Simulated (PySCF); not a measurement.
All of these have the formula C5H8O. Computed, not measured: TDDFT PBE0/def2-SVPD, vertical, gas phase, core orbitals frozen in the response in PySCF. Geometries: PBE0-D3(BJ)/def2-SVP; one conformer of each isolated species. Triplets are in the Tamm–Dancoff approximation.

A. `O=CC1CCC1`
B. `[C@H]12[C@@](OC)(C2)C1`
C. `C=C=CCOC`

Lowest singlet levels (six at most, fewer where fewer were computed) with oscillator strengths:

1. 215 nm (f 0.001); 201 nm (f 0.000); 188 nm (f 0.046); 182 nm (f 0.008); 175 nm (f 0.002); 172 nm (f 0.004); T1 4.47 eV
2. 185 nm (f 0.034); 174 nm (f 0.019); 173 nm (f 0.001); 167 nm (f 0.000); 164 nm (f 0.034); 160 nm (f 0.054)
3. 289 nm (f 0.000); 179 nm (f 0.001); 177 nm (f 0.014); 174 nm (f 0.045); 169 nm (f 0.019); 166 nm (f 0.059); T1 3.66 eV

Question: Match each spectrum to its molecule.

Answer: 1 = C, 2 = B, 3 = A.
- A: S1 at 4.30 eV, HOMO→LUMO (98%); S1 has the pattern of n→π* at C=O; HOMO -7.39 and LUMO -0.77 eV.
- B: S1 at 6.70 eV, HOMO→LUMO (94%); Löwdin shares by element: HOMO carbon 61% or more, oxygen 12% (atoms not listed hold the other 27%); LUMO carbon 45% or more, hydrogen 8% or more (atoms not listed hold the other 47%); HOMO -6.94 and LUMO 0.84 eV; point group Cs, 1 of its 6 listed states under f = 0.0005.
- C: S1 at 5.77 eV, HOMO→LUMO (63%), HOMO-1→LUMO+1 (13%), HOMO-2→LUMO (11%); Löwdin shares by element: HOMO carbon 49% or more, oxygen 24% (atoms not listed hold the other 26%); LUMO carbon 69% or more, hydrogen 6% or more (atoms not listed hold the other 25%); HOMO -7.34 and LUMO 0.17 eV.

Timing: 3 timed runs behind this (TDDFT PBE0/def2-SVPD; inputs of 14 atoms) needed 24 s to 1.9 min of wall time each, on one thread of Arm Neoverse V2 (where recorded). Some hosts were shared with other jobs, which can slow a run.
